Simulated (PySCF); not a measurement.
# singlet MgH+: levels of theory compared

We compute a comparison of 6 runs (PBE/ccECP-cc-pVTZ, SVWN5/ccECP-cc-pVTZ, MP2/ccECP-cc-pVTZ, BCCD(T)/ccECP-cc-pVTZ, QCISD(T)/ccECP-cc-pVTZ, FCI/ccECP-cc-pVTZ) of singlet MgH+. Input form: a Python script.

Program for the calculation: PySCF 2.14.0.

6 further runs of the same task are left out: 6 set aside as unsound or not needed.

## Step 1: Starting point

The species is MgH+ (2 atoms), meant as a singlet with charge +1. As SMILES of the parent species, `[MgH]`. The coordinates come from a PBE0-D4/def2-TZVP relaxation. That shape belongs to the parent species and isn't relaxed for this state.

Bond lengths: Mg1–H2 1.743 Å.

## Step 2: The energy at PBE/ccECP-cc-pVTZ (core potential) (run 1)

File input.py:

```python
from pyscf import gto, dft

mol = gto.M(
    atom=[
    ('Mg', (-0.742670, 0.243830, -0.385720)),
    ('H', (0.742670, -0.243830, 0.385720)),
],
    basis='ccecp-cc-pvtz',
    ecp='ccecp',
    charge=1,
    max_memory=1860,
    verbose=3,
)

myscf = dft.RKS(mol, xc='pbe')
myscf.conv_tol = 1e-10
myscf.grids.level = 5
myscf.kernel()
if not myscf.converged:
    myscf = myscf.newton().run(myscf.mo_coeff, myscf.mo_occ)

e_final = myscf.e_tot
print('Final energy', e_final)
```

Run with:

```console
$ OMP_NUM_THREADS=1 python input.py
```

Log:

```text
converged SCF energy = -1.11732538727847
Final energy -1.1173253872784719
```

Run time: 1.8 s. Hardware: 1 thread of Arm Neoverse V1, shared host; peak memory 0.22 GiB.

## Step 3: A single-point energy at SVWN5/ccECP-cc-pVTZ (core potential) (run 2)

File run.py:

```python
from pyscf import gto, dft

mol = gto.M(
    atom='''
Mg    -1.403443     0.460772    -0.728905
H      1.403443    -0.460772     0.728905
''',
    max_memory=1860,
    unit='bohr',
    verbose=4,
    ecp='ccecp',
    basis='ccecp-cc-pvtz',
    charge=1,
)

calc0 = dft.RKS(mol, xc='svwn')
calc0.grids.level = 5
calc0.conv_tol = 1e-10
calc0.kernel()
if not calc0.converged:
    calc0 = calc0.newton().run(calc0.mo_coeff, calc0.mo_occ)

e_tot = calc0.e_tot
print('E = %.10f Eh' % e_tot)
```

Run with:

```console
$ OMP_NUM_THREADS=1 python run.py
```

Log:

```text
PySCF version 2.14.0

[... 68 lines left out ...]
converged SCF energy = -1.09967521171834
E = -1.0996752117 Eh
```

Wall time 1.5 s (1 thread of Arm Neoverse V1, shared host); peak memory 0.15 GiB.

Runs 3 to 5 aren't shown in full; the table further down has their settings and results.

## Step 4: A single-point energy at FCI/ccECP-cc-pVTZ (core potential) (run 6)

File job.py:

```python
from pyscf import gto, scf, mcscf
from pyscf import fci

mol = gto.Mole()
mol.atom = 'Mg -0.742670 0.243830 -0.385720; H 0.742670 -0.243830 0.385720'
mol.verbose = 3
mol.basis = 'ccecp-cc-pvtz'
mol.max_memory = 1860
mol.charge = 1
mol.ecp = {'Mg': 'ccecp', 'H': 'ccecp'}
mol.build()

mf = scf.RHF(mol)
mf.conv_tol = 1e-10
mf.kernel()
if not mf.converged:
    mf = mf.newton().run(mf.mo_coeff, mf.mo_occ)

cas = mcscf.CASCI(mf, mf.mo_coeff.shape[-1] - 0, (mol.nelec[0] - 0, mol.nelec[1] - 0))  # full CI above the frozen core
cas.fcisolver = fci.direct_spin0.FCI(mol)  # even spin states alone
cas.kernel()
print('<S^2> = %.4f' % cas.fcisolver.spin_square(cas.ci, cas.ncas, cas.nelecas)[0])
energy = cas.e_tot
print(f'total energy: {energy:.8f} hartree')
```

Run with:

```console
$ OMP_NUM_THREADS=1 python job.py
```

Log:

```text
converged SCF energy = -1.07667096796991
CASCI E = -1.11714652760752  E(CI) = -1.72423761323443  S^2 = 0.0000000
<S^2> = 0.0000
total energy: -1.11714653 hartree
```

It took 3.3 s on 1 thread of Arm Neoverse V1, shared host; peak memory 0.18 GiB.

## Step 5: The series

| run | level | integration grid | frozen core orbitals | energy (Eh) | HOMO energy (eV) | LUMO energy (eV) | HOMO–LUMO gap (eV) | wall time |
| --- | --- | --- | --- | --- | --- | --- | --- | --- |
| 1 | PBE/ccECP-cc-pVTZ (core potential) | 5 | – | -1.117325 | -13.07 | -9.58 | 3.48 | 1.8 s |
| 2 | SVWN5/ccECP-cc-pVTZ (core potential) | 5 | – | -1.099675 | -13.00 | -9.50 | 3.51 | 1.5 s |
| 3 | MP2/ccECP-cc-pVTZ (core potential) | – | 0 | -1.106440 | -16.59 | -6.69 | 9.89 | 0.88 s |
| 4 | BCCD(T)/ccECP-cc-pVTZ (core potential) | – | 0 | -1.117147 | – | – | – | 2.1 s |
| 5 | QCISD(T)/ccECP-cc-pVTZ (core potential) | – | 0 | -1.117147 | -16.59 | -6.69 | 9.89 | 1.1 s |
| 6 | FCI/ccECP-cc-pVTZ (core potential) | – | 0 | -1.117147 | -16.59 | -6.69 | 9.89 | 3.3 s |

## Step 6: Outcome

| quantity | value |
| --- | --- |
| run 6: total energy | -1.11715 Eh |
| run 6: HOMO energy (Hartree–Fock orbitals) | -16.59 eV |
| run 6: LUMO energy (Hartree–Fock orbitals) | -6.69 eV |
| run 6: HOMO–LUMO gap (Hartree–Fock orbitals) | 9.89 eV |
| run 6: correlation energy | -40.5 mEh |

**Reading.** Against full CI in this basis: MP2 +10.7 mEh; BCCD(T) +0.0 mEh; QCISD(T) +0.0 mEh. Totals of different functionals can't be ranked against each other. All runs together took 11 s, the longest 3.3 s.
